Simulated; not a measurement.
N, charge +2, quartet (a state made from the parent by changing its charge; the spin is typed, not shown lowest).

The program was given this input:
Input:
```yaml
crystal:
  periodic: [false, false, false]
  atoms:
    - {symbol: N, position_ang: [0.00000000, 0.00000000, 0.00000000]}
basis:
  gaussian:
    orbitals: def2-SV_P_.json
hamiltonian:
  xc: hf
total_charge: 2
magnetization: {spin_polarized: true, initial_magnetization: 3}
```
The basis file holds def2-SV(P) in the JSON format of the Basis Set Exchange.

Question: What does this run give for the <S^2>, total energy, number of basis functions?

Answer: 
The <S^2> comes out as 3.750 and the total energy comes out as -52.572701 Ha. The number of basis functions comes out as 14.
